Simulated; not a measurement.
Born–Oppenheimer molecular dynamics of BH3O (5 atoms, charge 0, multiplicity 1). It starts from a rough guess of a transition structure, not a stationary point.

Level of theory: UKS revPBE/def2-SVPD.

```json
{
 "ensemble": "NVE (velocity Verlet)",
 "time step": "0.5 fs",
 "steps asked": "150",
 "starting velocities drawn for": "300 K",
 "seed": "743353"
}
```

First frame:

```xyz
5
Properties=species:S:1:pos:R:3
B 0.048 0.229 -0.313
H 0.186 0.049 1.187
O -0.443 -0.887 -0.662
H -0.174 -0.632 0.571
H 0.383 1.242 -0.782
```

**Question.** What does the run give?

**Answer.** All steps were run.

| Item | Value |
| --- | --- |
| steps done | 150 |
| time covered | 75 fs |
| mean temperature over the second half | 4799 K |
| spread of the potential energy over the second half | 9.6 meV per atom |
| mean potential energy of the second half above the start | -349.1 meV per atom |

The conserved energy stayed within 0.69 meV per atom of its start (net change -0.14 meV per atom), so the integration is sound. The system heated up, since it started high on the potential surface and ran downhill. A run of 0.075 ps of so small a system gives no equilibrium averages. The orbitals stay closed-shell, which can raise the energy where a bond breaks towards radicals; this wasn't checked here.

**Question.** What happens to the structure?

**Answer.** The step under study would form H2–H4 and break B1–H2, O3–H4. These pairs go: H2–H4 0.99 → 0.73 Å, B1–H2 1.52 → 8.89 Å, O3–H4 1.29 → 9.76 Å. In the last frame they stand as after the step (other bonds may differ from the relaxed reactants and products). Also parted: B1–H4 1.25 → 9.37 Å. It ends as BHO + H2. Pairs count as bonded within 1.25 times the sum of covalent radii (0.12 Å more for H–H). The details hang on the random start.

**Question.** How do temperature and energy run in time?

**Answer.** 
```csv
time (fs),T (K),potential energy less start (eV),conserved less start (meV/atom)
0.0,300,0.000,0.00
6.0,465,-0.064,-0.05
12.0,1220,-0.358,-0.25
18.0,2779,-0.962,-0.02
24.0,4617,-1.677,-0.55
30.0,4721,-1.714,0.04
36.0,4930,-1.798,-0.54
42.0,4937,-1.799,-0.12
48.0,4819,-1.753,-0.10
54.0,4969,-1.813,-0.50
60.0,4857,-1.768,-0.17
66.0,4823,-1.755,-0.26
72.0,4929,-1.795,-0.06
```

Time of the run: 2.9 min on 1 CPU thread of a shared host.
